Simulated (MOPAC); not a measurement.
# C2H5FS (SMILES CSCF) in MOPAC

Aim: the vertical excitations of C2H5FS.

The results are computed with MOPAC 23.2.5.

3 further runs of the same task are left out: 1 that didn't finish, 2 set aside as unsound or not needed.

## (1) The structure to begin with

C2H5FS has 9 atoms, charge 0, and is taken as a singlet. As SMILES, `CSCF`. Geometry: relaxed at GFN2-xTB. This is one conformer, not always the lowest.

Bond lengths: C1–S2 1.816 Å, S2–C3 1.810 Å, C3–F4 1.363 Å, C1–H5 1.087 Å, C1–H6 1.086 Å, C1–H7 1.085 Å, C3–H8 1.092 Å, C3–H9 1.094 Å. Some angles: C1–S2–C3 98.6°, S2–C3–F4 111.9°, S2–C1–H5 109.5°, S2–C1–H6 109.1°, S2–C1–H7 106.8°, S2–C3–H8 107.6°, S2–C3–H9 110.0°, F4–C3–H8 108.1°, F4–C3–H9 107.5°, H5–C1–H6 111.1°.

## (2) The job

Contents of c2h5fs.mop:

```
PM3 EPS=32.6 ITRY=66 MECI 1SCF C.I.=(23,3) SCFCRT=1D-5 AUX(PRECISION=6) THREADS=1
job C2H5FS

C -0.630630 1 1.050980 1 0.638120 1
S 0.047010 1 0.683560 1 -1.006620 1
C 0.578230 1 -1.019960 1 -0.704800 1
F 1.623430 1 -1.079860 1 0.168170 1
H -1.472340 1 0.393490 1 0.838490 1
H 0.151090 1 0.923070 1 1.381330 1
H -0.960080 1 2.084440 1 0.617040 1
H 0.907570 1 -1.437660 1 -1.658390 1
H -0.244280 1 -1.598060 1 -0.273340 1
```

Command:

```sh
$ mopac c2h5fs.mop
```

c2h5fs.out:

```text
MOPAC v23.2.5
PM3 CALCULATION RESULTS

 *  PM3        - The PM3 Hamiltonian to be used
 *  C.I.=(N,M) - 3 DOUBLY FILLED LEVELS USED IN A C.I. INVOLVING 23 M.O.'S
 *  EPS=32.6   - USE COSMO IMPLICIT SOLVATION MODEL
 *  1SCF       - DO 1 SCF AND THEN STOP
 *  THREADS=1  - MULTI-THREADING NOT USED
 *  SCFCRT     - DEFAULT SCF CRITERION REPLACED BY   0.100E-04
 *  ITRY=      - DO A MAXIMUM OF    66 ITERATIONS FOR SCF
 *  AUX        - OUTPUT AUXILIARY INFORMATION
 *  MECI       - M.E.C.I. WORKING TO BE PRINTED
PM3 EPS=32.6 ITRY=66 MECI 1SCF C.I.=(23,3) SCFCRT=1D-5 AUX(PRECISION=6) THREADS=1
 job C2H5FS

   ATOM   CHEMICAL          X               Y               Z
  NUMBER   SYMBOL      (ANGSTROMS)     (ANGSTROMS)     (ANGSTROMS)

     1       C         -0.63063000  *   1.05098000  *   0.63812000  *
     2       S          0.04701000  *   0.68356000  *  -1.00662000  *
     3       C          0.57823000  *  -1.01996000  *  -0.70480000  *
     4       F          1.62343000  *  -1.07986000  *   0.16817000  *
     5       H         -1.47234000  *   0.39349000  *   0.83849000  *
     6       H          0.15109000  *   0.92307000  *   1.38133000  *
     7       H         -0.96008000  *   2.08444000  *   0.61704000  *
     8       H          0.90757000  *  -1.43766000  *  -1.65839000  *
     9       H         -0.24428000  *  -1.59806000  *  -0.27334000  *

          CARTESIAN COORDINATES

    NO.       ATOM           X           Y           Z

     1         C         -0.6306      1.0510      0.6381
     2         S          0.0470      0.6836     -1.0066
     3         C          0.5782     -1.0200     -0.7048
     4         F          1.6234     -1.0799      0.1682
     5         H         -1.4723      0.3935      0.8385
     6         H          0.1511      0.9231      1.3813
     7         H         -0.9601      2.0844      0.6170
     8         H          0.9076     -1.4377     -1.6584
     9         H         -0.2443     -1.5981     -0.2733

           Empirical Formula: C2 H5 S F  =     9 atoms

      MOLECULAR POINT GROUP   :   C1

      RHF CALCULATION, NO. OF DOUBLY OCCUPIED LEVELS = 13

          Number of doubly-occupied levels requested in C.I.: 3
          Total number of M.O.s requested in C.I.:           23
          Calculated number of empty M.O.s requested in C.I.:20
          Index of highest M.O. requested in C.I.:           33
          Number of M.O.s in system:                         21

          NUMBER OF M.O.s REQUESTED IN C.I. IS GREATER THAN THE NUMBER OF ORBITALS

 *                                                                            *
 *     Error and normal termination messages reported in this calculation     *
 *                                                                            *
 * NUMBER OF M.O.s REQUESTED IN C.I. IS GREATER THAN THE NUMBER OF ORBITALS   *
 * JOB ENDED NORMALLY                                                         *
 *                                                                            *

 TOTAL JOB TIME:             0.00 SECONDS

 == MOPAC DONE ==
```

Run time: 0.02 s. Hardware: 1 thread of Arm Neoverse V1, shared host.

## (3) Diagnosis

The input was rejected.

The cause is that the space asked for is larger than the program or the molecule allows.
